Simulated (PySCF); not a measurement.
# One shape, several levels: C6H6 (3,4-dimethylenecyclobut-1-ene)

Aim: a comparison of 6 runs (BHLYP/def2-SVP, CAM-B3LYP/def2-SVP, M06-2X/def2-SVP, wB97M-V/def2-SVP, wB97X/def2-SVP, SCS-MP2/def2-SVP) of C6H6 (3,4-dimethylenecyclobut-1-ene). The job is set up through a Python script.

Program for the calculation: PySCF 2.14.0.

2 further runs of the same task are left out: 2 set aside as unsound or not needed.

### 1 The structure to begin with

The species is C6H6 (12 atoms), meant as a singlet with charge 0. SMILES: `C=C1C=CC1=C`. Geometry: relaxed at GFN2-xTB.

Bond lengths: C1–C2 1.321 Å, C2–C3 1.472 Å, C3–C4 1.351 Å, C2–C5 1.497 Å, C4–C5 1.472 Å, C5–C6 1.321 Å, C1–H7 1.077 Å, C1–H8 1.077 Å, C3–H9 1.074 Å, C4–H10 1.074 Å, C6–H11 1.078 Å, C6–H12 1.076 Å. Some angles: C1–C2–C3 136.8°, C1–C2–C5 136.1°, C3–C2–C5 87.1°, C2–C3–C4 92.9°, C3–C4–C5 92.9°, C2–C5–C4 87.1°, C2–C5–C6 136.1°, C4–C5–C6 136.7°, C2–C1–H7 121.6°, C2–C1–H8 121.5°.

### 2 The energy at BHLYP/def2-SVP (run 1)

run.py

```python
from pyscf import gto, dft

mol = gto.Mole()
mol.atom = '''
C      0.512154    -3.568464     0.723236
C      0.716263    -1.086328     0.559378
C      2.498520     0.863397     1.433660
C      1.136198     2.755863     0.396049
C     -0.790624     1.011192    -0.596662
C     -2.897082     1.194005    -1.923061
H      1.900970    -4.689866     1.701793
H     -1.048911    -4.565465    -0.118807
H      4.224993     0.768759     2.496479
H      1.340269     4.773051     0.304737
H     -3.605560     2.994328    -2.558784
H     -3.987209    -0.450473    -2.417999
'''
mol.spin = 0
mol.verbose = 4
mol.max_memory = 1860
mol.basis = 'def2-svp'
mol.unit = 'bohr'
mol.build()

mf = dft.RKS(mol)
mf.xc = 'bhandhlyp'
mf.grids.level = 5
mf.conv_tol = 1e-10
mf.kernel()
if not mf.converged:
    mf = mf.newton().run(mf.mo_coeff, mf.mo_occ)

energy = mf.e_tot
print(f'total energy: {energy:.8f} hartree')
```

Run with:

```bash
OMP_NUM_THREADS=1 python run.py
```

The log of the run:

```text
PySCF version 2.14.0

[... 80 lines left out ...]
converged SCF energy = -231.824818579438
total energy: -231.82481858 hartree
```

Run time: 35 s. Hardware: 1 thread of Intel Xeon at 2.70GHz, shared host; peak memory 0.62 GiB.

### 3 A single-point energy at CAM-B3LYP/def2-SVP (run 2)

mol.xyz

```xyz
12

C      0.271020    -1.888350     0.382720
C      0.379030    -0.574860     0.296010
C      1.322160     0.456890     0.758660
C      0.601250     1.458340     0.209580
C     -0.418380     0.535100    -0.315740
C     -1.533070     0.631840    -1.017640
H      1.005950    -2.481770     0.900550
H     -0.555060    -2.415940    -0.062870
H      2.235770     0.406810     1.321080
H      0.709240     2.525790     0.161260
H     -1.907980     1.584530    -1.354050
H     -2.109940    -0.238380    -1.279550
```

input.py

```python
from pyscf import gto, dft

mol = gto.Mole()
mol.atom = 'mol.xyz'
mol.spin = 0
mol.max_memory = 1860
mol.basis = 'def2-svp'
mol.verbose = 4
mol.build()

calc0 = dft.RKS(mol, xc='cam-b3lyp')
calc0.grids.level = 5
calc0.conv_tol = 1e-10
calc0.kernel()
if not calc0.converged:
    calc0 = calc0.newton().run(calc0.mo_coeff, calc0.mo_occ)

etot = calc0.e_tot
print('E = %.10f Eh' % etot)
```

Run with:

```bash
OMP_NUM_THREADS=1 python input.py
```

The log of the run:

```text
PySCF version 2.14.0

[... 82 lines left out ...]
converged SCF energy = -231.831461735828
E = -231.8314617358 Eh
```

Run time: 66 s. Hardware: 1 thread of Intel Xeon at 2.70GHz, shared host; peak memory 0.62 GiB.

### 4 The energy at M06-2X/def2-SVP (run 3)

job.py

```python
from pyscf import gto, dft

mol = gto.Mole()
mol.atom = [
    ('C', (0.271020, -1.888350, 0.382720)),
    ('C', (0.379030, -0.574860, 0.296010)),
    ('C', (1.322160, 0.456890, 0.758660)),
    ('C', (0.601250, 1.458340, 0.209580)),
    ('C', (-0.418380, 0.535100, -0.315740)),
    ('C', (-1.533070, 0.631840, -1.017640)),
    ('H', (1.005950, -2.481770, 0.900550)),
    ('H', (-0.555060, -2.415940, -0.062870)),
    ('H', (2.235770, 0.406810, 1.321080)),
    ('H', (0.709240, 2.525790, 0.161260)),
    ('H', (-1.907980, 1.584530, -1.354050)),
    ('H', (-2.109940, -0.238380, -1.279550)),
]
mol.max_memory = 1860
mol.basis = 'def2-svp'
mol.verbose = 3
mol.spin = 0
mol.build()

myscf = dft.RKS(mol, xc='m06-2x')
myscf.conv_tol = 1e-10
myscf.grids.level = 5
myscf.kernel()
if not myscf.converged:
    myscf = myscf.newton().run(myscf.mo_coeff, myscf.mo_occ)

energy = myscf.e_tot
print('Final energy', energy)
```

Run with:

```bash
OMP_NUM_THREADS=1 python job.py
```

The log of the run:

```text
converged SCF energy = -231.859825278613
Final energy -231.85982527861267
```

Run time: 57 s. Hardware: 1 thread of Intel Xeon at 2.70GHz, shared host; peak memory 0.68 GiB.

Runs 4 to 5 aren't shown in full; the table further down has their settings and results.

### 5 The energy at SCS-MP2/def2-SVP (run 6)

start.xyz

```xyz
12
C6H6
C      0.271020    -1.888350     0.382720
C      0.379030    -0.574860     0.296010
C      1.322160     0.456890     0.758660
C      0.601250     1.458340     0.209580
C     -0.418380     0.535100    -0.315740
C     -1.533070     0.631840    -1.017640
H      1.005950    -2.481770     0.900550
H     -0.555060    -2.415940    -0.062870
H      2.235770     0.406810     1.321080
H      0.709240     2.525790     0.161260
H     -1.907980     1.584530    -1.354050
H     -2.109940    -0.238380    -1.279550
```

job.py

```python
from pyscf import gto, mp

mol = gto.M(
    atom='start.xyz',
    charge=0,
    max_memory=1860,
    verbose=4,
    basis='def2-svp',
)

mf = mol.RHF()
mf.conv_tol = 1e-10
mf.kernel()
if not mf.converged:
    mf = mf.newton().run(mf.mo_coeff, mf.mo_occ)

pt = mp.MP2(mf, frozen=6).run()
e_tot = mf.e_tot + 1.2 * pt.e_corr_os + pt.e_corr_ss / 3
print('E = %.10f Eh' % e_tot)
```

Run with:

```bash
OMP_NUM_THREADS=1 python job.py
```

The log of the run:

```text
PySCF version 2.14.0

[... 68 lines left out ...]
converged SCF energy = -230.427590662781
[... 1 line left out ...]
******** <class 'pyscf.mp.mp2.RMP2'> ********
nocc = 15, nmo = 108
frozen orbitals 6
E(RMP2) = -231.201937587317  E_corr = -0.774346924536325
E(SCS-RMP2) = -231.190462901059  E_corr = -0.762872238278259
E_corr(same-spin) = -0.191935466729229
E_corr(oppo-spin) = -0.582411457807097
E = -231.1904629011 Eh
```

It took 5.4 s on 1 thread of Intel Xeon at 2.70GHz, shared host; peak memory 0.36 GiB.

### 6 Overview of the runs

| run | level | nlc grid | integration grid | energy (Eh) | dipole moment (D) of the reference | HOMO energy (eV) | LUMO energy (eV) | wall time |
| --- | --- | --- | --- | --- | --- | --- | --- | --- |
| 1 | BHLYP/def2-SVP | – | 5 | -231.824819 | 0.66 | -7.49 | 0.32 | 35 s |
| 2 | CAM-B3LYP/def2-SVP | – | 5 | -231.831462 | 0.64 | -7.88 | 0.37 | 66 s |
| 3 | M06-2X/def2-SVP | – | 5 | -231.859825 | 0.59 | -7.79 | 0.06 | 57 s |
| 4 | wB97M-V/def2-SVP | 1 | 5 | -231.863795 | 0.62 | -8.79 | 1.33 | 4 min |
| 5 | wB97X/def2-SVP | – | 5 | -231.906886 | 0.62 | -8.90 | 1.35 | 63 s |
| 6 | SCS-MP2/def2-SVP | – | – | -231.190463 | 0.72 | -8.72 | 3.07 | 5.4 s |

### 7 Results

| quantity | value |
| --- | --- |
| run 6: total energy | -231.19046 Eh |
| run 6: dipole moment (Hartree–Fock density) | 0.72 D |
| run 6: HOMO energy (Hartree–Fock orbitals) | -8.72 eV |
| run 6: LUMO energy (Hartree–Fock orbitals) | 3.07 eV |
| run 6: HOMO–LUMO gap (Hartree–Fock orbitals) | 11.79 eV |
| run 6: correlation energy (6 core orbitals frozen) | -762.9 mEh |

Over runs 1, 2, 3, 4, 5 the dipole moment (its size) runs from 0.59 D (M06-2X/def2-SVP) to 0.66 D (BHLYP/def2-SVP). Over runs 1, 2, 3, 4, 5 the HOMO–LUMO gap runs from 7.81 eV (BHLYP/def2-SVP) to 10.25 eV (wB97X/def2-SVP). Totals of different functionals can't be ranked against each other. All runs together took 7.8 min, the longest 4 min.
